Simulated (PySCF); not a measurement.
The scaffold CF3-X carries different groups X. Gas-phase values, no solvent. Strings in code marks are SMILES. All members: neutral, multiplicity 1. Level: PBE-D3(BJ)/def2-TZVP // B3LYP-D3(BJ)/def2-TZVP (PySCF). Delta-SCF ions had no search for a lower state.  The removal energy is E(N − 1 electrons) − E(N electrons) at the parent's geometry; ε(HOMO) is measured against the vacuum level.

```json
[
 {"species": "`FC(F)(F)[SeH]`", "−ε(HOMO) (eV)": "6.40", "vertical ionisation energy (Delta-SCF) (eV)": "10.00"},
 {"species": "`FC(F)(F)Br`", "−ε(HOMO) (eV)": "7.76", "vertical ionisation energy (Delta-SCF) (eV)": "11.62"},
 {"species": "`F[C](F)(F)[GeH3]`", "−ε(HOMO) (eV)": "7.88", "vertical ionisation energy (Delta-SCF) (eV)": "11.25"},
 {"species": "`FC(F)(F)Cl`", "−ε(HOMO) (eV)": "8.46", "vertical ionisation energy (Delta-SCF) (eV)": "12.51"},
 {"species": "`OC(F)(F)F`", "−ε(HOMO) (eV)": "8.59", "vertical ionisation energy (Delta-SCF) (eV)": "12.92"},
 {"species": "`CC(F)(F)F`", "−ε(HOMO) (eV)": "9.13", "vertical ionisation energy (Delta-SCF) (eV)": "12.86"},
 {"species": "`FC(F)F`", "−ε(HOMO) (eV)": "9.46", "vertical ionisation energy (Delta-SCF) (eV)": "withheld"}
]
```

Fit vertical ionisation energy (Delta-SCF) = a + b·x to the 6 complete rows by least squares, with x = −ε(HOMO) in eV. Give a, b and the rms residual, and predict the withheld value.

Means of the 6 rows: x̄ = 8.0367, ȳ = 11.86 eV. Σ(x − x̄)² = 4.4605 and Σ(x − x̄)(y − ȳ) = 5.1612, so b = 1.157 and a = ȳ − b·x̄ = 2.562 eV. The rms residual is 0.278 eV. At x = 9.46 the line gives 13.51 eV, outside the range of the fitted rows. The run for `FC(F)F` gave 13.68 eV, so the line is off by 0.17 eV, within twice the rms residual.

Codes: PySCF.
